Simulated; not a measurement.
Input file:

```yaml
crystal:
  periodic: [false, false, false]
  atoms:
    - {symbol: B, position_ang: [0.000000, 0.000000, -0.025236]}
    - {symbol: O, position_ang: [0.000000, 0.000000, -1.122236]}
    - {symbol: H, position_ang: [0.000000, 0.000000, 1.147471]}
basis:
  gaussian: {orbitals: 6-31G}
magnetization: {spin_polarized: true, initial_magnetization: 0}
hamiltonian: {xc: {name: B3LYP}}
correlation: {method: ccsd, electrons: outside_noble_gas}
output: {forces: true}
```

```sh
$ dft run in.yaml --threads 1 --pin off --events-out ev --progress --plain --max-ram 2393MiB
```

The program prints:

```
233 factors; integrals over basis functions are off by at most 1.9e-4 eV
mean field evaluation 1: about -2733.6115 eV, gradient 3.8e1 eV
mean field evaluation 2: about -2733.6022 eV, gradient 3.8e1 eV
mean field evaluation 4: about -2738.7132 eV, gradient 4.5e0 eV
mean field evaluation 8: about -2738.8256 eV, gradient 3.2e-2 eV
mean field evaluation 16: about -2738.8256 eV, gradient 5.8e-7 eV
a density is far from that of the atoms, so the factors are made again for it
252 factors; integrals over basis functions are off by at most 4.3e-5 eV
mean field evaluation 32: about -2738.8256 eV, gradient 4.4e-4 eV
mean field -2738.82557756 eV, -100.6499835327 hartree, gradient 1.9e-6 eV, S^2 0.000000; 1 other end points of the search recorded, 0 dependent functions left out
2 core orbitals not correlated: weight in the atoms' cores, before any rotation towards them, 1.000 or more for the frozen orbitals, at most 0.000 for the correlated occupied ones
reference -2723.50994597 eV, -100.0871444530 hartree; 5, 5 occupied and 13, 13 virtual orbitals, 252 factors
second order -5.17058016 eV of doubles, -0.16584738 eV of singles
cycle   1  -4.86565634 eV  change    4.6e-1 eV  update   8.9e-2
cycle   2  -5.09420838 eV  change   -2.3e-1 eV  update   2.7e-2
cycle   3  -5.15500768 eV  change   -6.1e-2 eV  update   1.1e-2
cycle   4  -5.15725004 eV  change   -2.2e-3 eV  update   2.3e-3
cycle   5  -5.15736557 eV  change   -1.2e-4 eV  update   6.7e-4
cycle   6  -5.15740913 eV  change   -4.4e-5 eV  update   1.8e-4
cycle   7  -5.15732819 eV  change    8.1e-5 eV  update   4.9e-5
cycle   8  -5.15734197 eV  change   -1.4e-5 eV  update   1.5e-5
cycle   9  -5.15734057 eV  change    1.4e-6 eV  update   3.9e-6
cycle  10  -5.15733876 eV  change    1.8e-6 eV  update   1.0e-6
the calculation of the forces begins
Total energy: -2728.66728473 eV, -100.2766731568 hartree
Atom 0 at     0.000000     0.000000    -0.025236 Å, force     0.000000    -0.000000    16.422796 eV/Å
Atom 1 at     0.000000     0.000000    -1.122236 Å, force    -0.000000    -0.000000   -16.340245 eV/Å
Atom 2 at     0.000000     0.000000     1.147471 Å, force    -0.000000    -0.000000    -0.082551 eV/Å
Dipole moment:    -0.000000     0.000000     0.472969 e Å
```

Forces (eV/Å):
```
B     0.000   0.000  16.423
O     0.000   0.000 -16.340
H     0.000   0.000  -0.083
```

Ran on 1 thread of Intel Xeon Platinum 8375C, shared host: 2 s wall, 0.1 GiB peak host memory.
